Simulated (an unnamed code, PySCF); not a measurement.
System: chloroform, CHCl$_{3}$ (charge 0, singlet). SMILES: ClC(Cl)Cl
Geometry from a B3LYP-D3(BJ)/def2-TZVP (unnamed code) optimisation:
```xyz
5

C     -0.0077     0.0005     0.4558
H     -0.0259     0.0016     1.5371
Cl     0.0149     1.6916    -0.0853
Cl     1.4596    -0.8576    -0.0583
Cl    -1.4702    -0.8343    -0.1077
```

B3LYP/6-311+G** beside other levels, property by property. Terms: 6-311+G** with 5d, 6d on Na to Ar in the unnamed code; non-relativistic; atomisation electronic, to ground-state atoms; dispersion terms only where a functional's name holds one; frozen cores in correlated levels; no spin-orbit coupling; LANL2DZ with its own core potentials from Na on; 6-31G* and kin with 6d, 5d where marked; UHF or UKS for open shells. CBS marks a two-point X^-3 extrapolation of the correlation energy; Hartree-Fock from the larger set. [CCSD(T)-MP2]/basis is that difference in the basis named. First-principles rows: single points at B3LYP-D3(BJ) geometries (unnamed code), with unscaled harmonic terms from B3LYP/6-31G* (unnamed code) at its own minima, enthalpies of formation by atomisation with measured atoms. Anions need diffuse functions, which STO-3G, LANL2DZ, def2-SVP, cc-pVDZ and Pople sets without + lack.

Measured values: Active Thermochemical Tables 1.112 (ions: stationary electron), as tabulated in the package chemicals; NIST CCCBDB, as tabulated in the package chemicals; they hold spin-orbit and core effects, anharmonicity. Coupled cluster (unnamed code) is a level with limits of its own, used here on species with T1 under 0.025 (0.045 for open shells) and stable references: (a) RI-MP2/CBS(aug-cc-pV(T+d)Z,aug-cc-pV(Q+d)Z)+[CCSD(T)-MP2]/aug-cc-pV(T+d)Z; (b) RI-MP2/CBS(cc-pV(T+d)Z,cc-pV(Q+d)Z)+[CCSD(T)-MP2]/cc-pV(T+d)Z; (c) CCSD(T)/CBS(cc-pV(T+d)Z,cc-pV(Q+d)Z).

| property | B3LYP/6-311+G** (unnamed code) | PBE/6-31G* (unnamed code) | BP86/def2-SVP (PySCF) | B3LYP/LANL2DZ (unnamed code) | to compare with |
|---|---|---|---|---|---|
| size of the dipole moment (D) | 1.19 | 1.24 | 1.11 | 1.41 | 1.01 measured |
| deprotonation enthalpy (C-H bond) at 298 K, to Cl[C-](Cl)Cl + H+ (kcal/mol) | 354.7 | 359.7 | 366.6 | 351.4 | 359.4 coupled cluster (a) |
| atomisation energy (kcal/mol) | 325.9 | 355.3 | 354.3 | 287.7 | 344.3 coupled cluster (c) |
| C-H bond dissociation enthalpy at 298 K, to Cl[C](Cl)Cl + H atom (kcal/mol) | 91.2 | 88.5 | 88.9 | 100.9 | 94.3 coupled cluster (b) |
| C-Cl bond dissociation enthalpy at 298 K, to Cl[CH]Cl + Cl atom (kcal/mol) | 66.3 | 73.8 | 72.3 | 61.1 | 75.5 coupled cluster (a) |
| enthalpy of formation at 298 K (kcal/mol) | -7.1 | -36.5 | -35.6 | 31.0 | -24.7 measured |

As the rows show:
- size of the dipole moment: B3LYP/6-311+G** lies 0.18 D above the measured value.
- deprotonation enthalpy (C-H bond) at 298 K, to Cl[C-](Cl)Cl + H+: B3LYP/6-311+G** lies 4.7 kcal/mol below coupled cluster.
- atomisation energy: B3LYP/6-311+G** lies 18.4 kcal/mol below coupled cluster.
- C-H bond dissociation enthalpy at 298 K, to Cl[C](Cl)Cl + H atom: B3LYP/6-311+G** lies 3.1 kcal/mol below coupled cluster.
- C-Cl bond dissociation enthalpy at 298 K, to Cl[CH]Cl + Cl atom: B3LYP/6-311+G** lies 9.2 kcal/mol below coupled cluster.
- enthalpy of formation at 298 K: B3LYP/6-311+G** lies 17.6 kcal/mol above the measured value.

The properties are those with a value to compare with, at most eight drawn at random. No case is left out for the size of its miss. Left out are saddle points of the reference geometry, anions that the best level run finds unbound, excited spin states, species near biochemistry, 298 K rows of species without real B3LYP wavenumbers, cases with under five habitual levels, runs that failed or that the program found above a lower state of the same kind, table entries that another table contradicts, and a share of species set aside by lot.
